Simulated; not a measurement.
The lattice constants in a series of structures.

Cell A: LaFeSi (P4/nmm), 6 atoms in the cell; this is a cell whose start was taken from, or built on, an entry of a structure database, and that this text hasn't matched to a measured one; spin state with PBE: no moments, k-point mesh 8×8×6 on the run's own vectors.
```
FeLaSi
1.0
    4.09169     0.00000     0.00000
    0.00000     4.09169     0.00000
    0.00000     0.00000     7.20891
La Fe Si
2 2 2
Direct
  0.50000   0.00000   0.69183
  0.00000   0.50000   0.30817
  0.00000   0.00000   0.00000
  0.50000   0.50000   0.00000
  0.50000   0.00000   0.15425
  0.00000   0.50000   0.84575
```

Cell B: LaFeSiH (P4/nmm), 8 atoms in the cell; this is a cell whose start was taken from, or built on, an entry of a structure database, and that this text hasn't matched to a measured one; spin state with PBE: no moments, k-point mesh 8×8×6 on the run's own vectors.
```
CELL_PARAMETERS angstrom
      4.04599     0.00000     0.00000
      0.00000     4.04599     0.00000
      0.00000     0.00000     7.84516
ATOMIC_POSITIONS crystal
  La 0.50000 0.00000 0.67819
  La 0.00000 0.50000 0.32181
  Fe 0.00000 0.00000 0.00000
  Fe 0.50000 0.50000 0.00000
  Si 0.50000 0.00000 0.13301
  Si 0.00000 0.50000 0.86699
  H  0.00000 0.00000 0.50000
  H  0.50000 0.50000 0.50000
```

Plane-wave PAW calculations with the program, its default PAW set. Each column's cells are at rest at that level. No structure search was made; lower ones may exist. Both cells were started with parallel moments on Fe, which vanished; antiferromagnetic orders, such as stripes, weren't tried and may lie lower, with other lattice constants. The meshes named are those of the closing points. Distinct lengths of the conventional cell; for sheets those of the run's cell.

Values (Å):

| cell | PBE |
|---|---|
| A | 4.092, 7.209 |
| B | 4.046, 7.845 |

With PBE the first length of A exceeds that of B by 0.046 Å.
